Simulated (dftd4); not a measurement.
CH5N, triplet, at the geometry of the source list (a higher spin typed on purpose: for a closed-shell molecule this is an excited state); D4 for b97d in dftd4.

The dftd4 input:
```
$ dftd4 mol.xyz --func b97d --charge 0 --json dftd4.json --noedisp --property

# file mol.xyz
7

C     -0.56500000     0.09650000    -0.01810000
N      0.84900000    -0.09110000    -0.30040000
H     -1.13450000    -0.61880000    -0.61070000
H     -0.84960000     1.10190000    -0.32720000
H     -0.83900000    -0.03220000     1.03900000
H      1.13770000    -1.02450000    -0.02250000
H      1.40140000     0.56820000     0.23990000
```

**Question.** Predict the main parts of the log of this dftd4 run.

**Answer.** 
```
                    ____  _____ _____     ____  _  _
      -------------|  _ \|  ___|_   _|---|  _ \| || |------------
     |             | | | | |_    | | ___ | | | | || |_           |
     |             | |_| |  _|   | ||___|| |_| |__   _|          |
     |             |____/|_|     |_|     |____/   |_|            |
     |             ===================================           |
     |            E. Caldeweyher, S. Ehlert & S. Grimme          |
     |          Mulliken Center for Theoretical Chemistry        |
     |                    University of Bonn                     |
      -----------------------------------------------------------

Rational (Becke-Johnson) damping: b97d-D4-ATM
---------------------
  s6         1.0000
  s8         1.6946
  s9         1.0000
  a1         0.2890
  a2         4.1341
 alp        16.0000
--------------------

Atomic data, radii in Ångström:
------------------------------------------------------
   Z          R(cov)      r4/r2   hardness         EN
------------------------------------------------------
   6 C        1.0000     1.6431     0.4220     2.5500
   7 N        0.9467     1.4350     0.5044     3.0400
   1 H        0.4267     1.0622     0.4726     2.2000
------------------------------------------------------

Atomic reference systems (in atomic units):
----------------------------------------------------------------------------
   Z        #      CN     q+Z       C6(AA)   #      CN     q+Z       C6(AA)
----------------------------------------------------------------------------
   6 C      1  0.0000  6.0000      49.3833   2  0.9189  5.8288      52.1688
            3  1.9079  5.8579      35.6972   4  2.8312  5.7775      35.8445
            5  3.7487  5.7435      28.6317   6  2.9183  5.8956      32.2504
            7  0.8556  6.2103      25.6194
   7 N      1  0.0000  7.0000      25.3714   2  0.8583  6.6470      32.5496
            3  1.8399  6.6987      28.5877   4  2.5804  6.1757      42.3910
            5  0.9809  7.0000      18.1534
   1 H      1  0.0000  1.0000       7.6362   2  0.8942  1.0000       3.0374
----------------------------------------------------------------------------

Atomic properties (in atomic units):
----------------------------------------------------------------------------
     #    Z              CN          q      C6(AA)        C8(AA)   alpha(0)
----------------------------------------------------------------------------
     1    6 C        3.6796    -0.1167     25.6487      741.8044     7.3362
     2    7 N        2.6270    -0.6582     36.1869      798.3116     9.0060
     3    1 H        0.9246     0.1028      1.7601       21.2764     2.0747
     4    1 H        0.9246     0.1027      1.7601       21.2772     2.0747
     5    1 H        0.9233     0.0862      1.9162       23.1640     2.1648
     6    1 H        0.8599     0.2416      0.9167       11.0809     1.4998
     7    1 H        0.8599     0.2416      0.9166       11.0805     1.4998
----------------------------------------------------------------------------

Molecular properties (in atomic units):
----------------------------------------
 molecular C6                 289.4356
 molecular C8                5792.5665
----------------------------------------

Dispersion energy:      -8.7930077385184E-03 Eh

[Info] JSON dump of results written to 'dftd4.json'
```
